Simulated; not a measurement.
Input file for the program: U-B3LYP/cc-pV(T+d)Z on CH4S (SMILES CS), a point of a bond scan (R = 2.461 Å). Files ending in .json are basis or fitting sets from the Basis Set Exchange.

Input:
```yaml
crystal:
  periodic: [false, false, false]
  atoms:
    - {symbol: C, position_ang: [-1.06958226, -0.43495700, 0.07830718]}
    - {symbol: S, position_ang: [1.16423022, 0.58256913, -0.10079525]}
    - {symbol: H, position_ang: [-1.21399815, -0.90357290, 1.04944709]}
    - {symbol: H, position_ang: [-1.78307393, 0.38050653, -0.02709364]}
    - {symbol: H, position_ang: [-1.24092581, -1.15563918, -0.71845383]}
    - {symbol: H, position_ang: [1.87312961, -0.54800639, 0.04960400]}
basis:
  gaussian:
    orbitals: cc-pV_T+d_Z.json
hamiltonian:
  xc: {name: B3LYP}
magnetization: {spin_polarized: true, initial_magnetization: 0}
```

Program output:

```
WARN dft: RAYON_NUM_THREADS=2 ignored (pool sized by the plan → 2); use --threads N
Functional definition: B3LYP
integrals: 0.03 GiB planned
705 factors; their error is unknown
mean field: 0.44 GiB planned
mean field evaluation 1: about -11932.2197 eV, gradient 3.3e1 eV
mean field evaluation 2: about -11923.9592 eV, gradient 4.5e1 eV
mean field evaluation 4: about -11937.5125 eV, gradient 2.8e0 eV
mean field evaluation 8: about -11937.5588 eV, gradient 2.9e-2 eV
mean field evaluation 16: about -11937.5562 eV, gradient 3.1e-5 eV
mean field -11937.55622286 eV, -438.6970996237 hartree, gradient 3.1e-5 eV, S^2 0.000000; 1 other end points of the search recorded, 0 dependent functions left out
reference -11937.55642519 eV, -438.6971070595 hartree; 13, 13 occupied and 112, 112 virtual orbitals, 705 factors
Total energy: -11937.55642519 eV, -438.6971070595 hartree
```

Self-consistency was reached.

Cost: roughly 3 core-seconds.
